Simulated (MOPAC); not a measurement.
**C4H10S (diethyl sulfide): PM6-DH2X**

Aim: the vertical ionisation energy of C4H10S (diethyl sulfide) at PM6-DH2X, from 2 runs. 

The results are computed with MOPAC 23.2.5.

6 further runs of the same task are left out: 6 set aside as unsound or not needed.

### Step 1. Starting point

C4H10S has 15 atoms, charge 0, and is taken as a singlet. As SMILES, `CCSCC`. Geometry: optimised at PM6-DH2X. This is one conformer, not always the lowest.

Bond lengths: C1–C2 1.513 Å, C2–S3 1.821 Å, S3–C4 1.822 Å, C4–C5 1.513 Å, C1–H6 1.099 Å, C1–H7 1.098 Å, C1–H8 1.097 Å, C2–H9 1.109 Å, C2–H10 1.105 Å, C4–H11 1.105 Å, C4–H12 1.109 Å, C5–H13 1.099 Å, C5–H14 1.097 Å, C5–H15 1.098 Å. Some angles: C1–C2–S3 111.3°, C2–S3–C4 104.7°, S3–C4–C5 111.3°, C1–C2–H9 111.4°, C1–C2–H10 111.6°, S3–C2–H9 105.3°, S3–C2–H10 110.1°, C2–C1–H6 111.9°, C2–C1–H7 111.2°, C2–C1–H8 112.3°.

### Step 2. The harmonic vibrations at PM6-DH2X

Input file run.mop:

```
PM6-DH2X FORCE THERMO(200,600,200) AUX(PRECISION=6) THREADS=1
C4H10S, PM6-DH2X

C     -2.066635 1    -0.034077 1    -0.197078 1
C     -0.930146 1    -0.726953 1    -0.915570 1
S      0.229240 1    -1.492680 1     0.262120 1
C      1.066565 1    -0.088535 1     1.065345 1
C      1.982448 1     0.631083 1     0.100284 1
H     -2.582996 1    -0.708556 1     0.500857 1
H     -2.820343 1     0.332864 1    -0.906755 1
H     -1.725159 1     0.831222 1     0.385121 1
H     -1.299831 1    -1.560999 1    -1.546773 1
H     -0.388773 1    -0.034261 1    -1.585637 1
H      0.320067 1     0.596774 1     1.506821 1
H      1.635374 1    -0.530983 1     1.908883 1
H      2.697719 1    -0.054780 1    -0.375770 1
H      1.428909 1     1.129110 1    -0.705833 1
H      2.570503 1     1.404715 1     0.612309 1
```

Started as:

```
$ mopac run.mop
```

run.out:

```text
MOPAC v23.2.5
PM6-DH2X CALCULATION RESULTS
[...]
           Empirical Formula: C4 H10 S  =    15 atoms
      MOLECULAR POINT GROUP   :   C2
[...]
 DIPOLE           X         Y         Z       TOTAL
 POINT-CHG.    -0.744    -0.738    -1.166     1.568
 HYBRID        -0.248    -0.245    -0.386     0.520
 SUM           -0.993    -0.982    -1.552     2.088
          GRADIENT NORM =   0.10591
[...]
          ZERO POINT ENERGY      75.437 KCAL/MOL
[...]
 FREQUENCY            43.76         C  4 -- C  5         +13.8% (999.0%)      0.0%
[...]
 FREQUENCY            78.51         C  4 -- C  5         +12.3% (536.8%)      0.0%
[...]
 FREQUENCY          2729.66         C  4 -- H 11         +25.5% ( 49.8%)     97.5%
[...]
 FREQUENCY          2731.79         C  2 -- H 10         +25.2% ( 49.5%)     96.9%
[...]
 FREQUENCY          2785.78         C  5 -- H 14         +17.5% ( 40.3%)     95.4%
[...]
 FREQUENCY          2786.17         C  1 -- H  8         +17.4% ( 40.2%)     95.7%
[...]
   TEMP. (K)   PARTITION FUNCTION   H.O.F.    ENTHALPY  HEAT CAPACITY ENTROPY
                                   KCAL/MOL   CAL/MOLE    CAL/K/MOL  CAL/K/MOL
 298.00  VIB.     0.1903D+03                  3112.0487    19.8124    20.8735
         ROT.     0.7847D+05                   888.2803     2.9808    25.3776
         INT.     0.1494D+08                  4000.3290    22.7932    46.2511
         TRA.     0.8280D+27                  1480.4672     4.9680    39.4078
         TOT.                      -20.090    5480.7961    27.7612    85.6589
 200.00  VIB.     0.3218D+02                  1500.1529    13.4024    14.3992
         ROT.     0.4315D+05                   596.1613     2.9808    24.1890
[...]
           FORCE CONSTANT IN CARTESIAN COORDINATES (Millidynes/A)
    ATOM   CHEMICAL       X               Y               Z
   NUMBER   SYMBOL  FORCE CONSTANT  FORCE CONSTANT  FORCE CONSTANT
      1       C        7.332155        6.284860        6.268208
      2       C        6.982539        4.975166        6.118035
      3       S        1.297954        3.727222        3.447181
      4       C        6.353352        6.168393        5.553995
      5       C        6.614755        6.543952        6.726516
      6       H        1.253941        1.578472        2.551585
      7       H        1.202445        3.589531        0.554178
      8       H        1.259200        1.027931        3.087648
      9       H        1.184679        1.296980        2.889366
     10       H        1.217115        1.572424        2.611113
[...]
 * JOB ENDED NORMALLY *
[...]
```

It took 0.32 s on 1 thread of Arm Neoverse N1, shared host.

### Step 3. The doublet cation: the energy at PM6-DH2X

Input file c4h10s.mop:

```
PM6-DH2X CHARGE=1 UHF 1SCF DOUBLET DISP THREADS=1 AUX(PRECISION=6)


C     -2.066635 +1    -0.034077 +1    -0.197078 +1
C     -0.930146 +1    -0.726953 +1    -0.915570 +1
S      0.229240 +1    -1.492680 +1     0.262120 +1
C      1.066565 +1    -0.088535 +1     1.065345 +1
C      1.982448 +1     0.631083 +1     0.100284 +1
H     -2.582996 +1    -0.708556 +1     0.500857 +1
H     -2.820343 +1     0.332864 +1    -0.906755 +1
H     -1.725159 +1     0.831222 +1     0.385121 +1
H     -1.299831 +1    -1.560999 +1    -1.546773 +1
H     -0.388773 +1    -0.034261 +1    -1.585637 +1
H      0.320067 +1     0.596774 +1     1.506821 +1
H      1.635374 +1    -0.530983 +1     1.908883 +1
H      2.697719 +1    -0.054780 +1    -0.375770 +1
H      1.428909 +1     1.129110 +1    -0.705833 +1
H      2.570503 +1     1.404715 +1     0.612309 +1
```

Started as:

```
$ mopac c4h10s.mop
```

c4h10s.out, shortened:

```text
MOPAC v23.2.5
PM6-DH2X CALCULATION RESULTS
[...]
           Empirical Formula: C4 H10 S  =    15 atoms
      MOLECULAR POINT GROUP   :   C2
[...]
     SCF FIELD WAS ACHIEVED
[...]
                              SUM =        167.28391 KCAL/MOL = FINAL HEAT OF FORMATION
          TOTAL ENERGY            =       -792.84382 EV
          ELECTRONIC ENERGY       =      -3296.34724 EV
          CORE-CORE REPULSION     =       2503.50342 EV
          COSMO AREA              =        136.28 SQUARE ANGSTROMS
          COSMO VOLUME            =        129.00 CUBIC ANGSTROMS
          IONIZATION POTENTIAL    =         15.559867 EV
          ALPHA SOMO LUMO (EV)    =        -15.580 -5.585
          BETA  SOMO LUMO (EV)    =        -15.560 -7.713
          NO. OF ALPHA ELECTRONS  =         16
          NO. OF BETA  ELECTRONS  =         15
          MOLECULAR WEIGHT        =         90.1830         POINT GROUP:  C2
[...]
                             CARTESIAN COORDINATES
   1    C       -2.066635000    -0.034077000    -0.197078000
[...]
              NET ATOMIC CHARGES AND DIPOLE CONTRIBUTIONS
  ATOM NO.   TYPE          CHARGE      No. of ELECS.   s-Pop       p-Pop       d-Pop
    1          C          -0.449470        4.4495     1.08036     3.36911
    2          C          -0.368490        4.3685     1.12208     3.24641
    3          S           0.694649        5.3054     1.90309     3.22790     0.17437
    4          C          -0.368311        4.3683     1.12213     3.24618
    5          C          -0.449603        4.4496     1.08040     3.36921
    6          H           0.176478        0.8235     0.82352
    7          H           0.204587        0.7954     0.79541
    8          H           0.170400        0.8296     0.82960
    9          H           0.211460        0.7885     0.78854
   10          H           0.207661        0.7923     0.79234
   11          H           0.207763        0.7922     0.79224
   12          H           0.211464        0.7885     0.78854
[...]
 DIPOLE           X         Y         Z       TOTAL
 POINT-CHG.     0.170    -1.111     0.193     1.141
 HYBRID        -0.036     0.243    -0.042     0.249
 SUM            0.134    -0.868     0.151     0.891
[...]
                    (S**2)  =    0.757969
[...]
 * JOB ENDED NORMALLY *
[...]
```

Wall time 0.06 s (1 thread of Arm Neoverse N1, shared host).

### Step 4. What came out

Level: PM6-DH2X.

```
                                          quantity           value
                run 2, PM6-DH2X: heat of formation  -20.1 kcal/mol
       run 2, PM6-DH2X: lowest harmonic wavenumber         44 cm⁻¹
      run 2, PM6-DH2X: highest harmonic wavenumber       2786 cm⁻¹
                run 2, PM6-DH2X: zero-point energy    315.6 kJ/mol
                      doublet cation: total energy    -29.13647 Eh
        doublet cation: HOMO energy (over α and β)       -15.56 eV
        doublet cation: LUMO energy (over α and β)        -7.71 eV
                 doublet cation: dispersion energy    -3.46 kJ/mol
                 doublet cation: heat of formation  167.3 kcal/mol
                              doublet cation: ⟨S²⟩           0.758
vertical ionisation energy (to the doublet cation)        8.125 eV
```

In words: The vertical ionisation energy comes to 8.13 eV (187 kcal/mol). All 39 modes (run 2, PM6-DH2X) are real, so the shape is a minimum at this level.
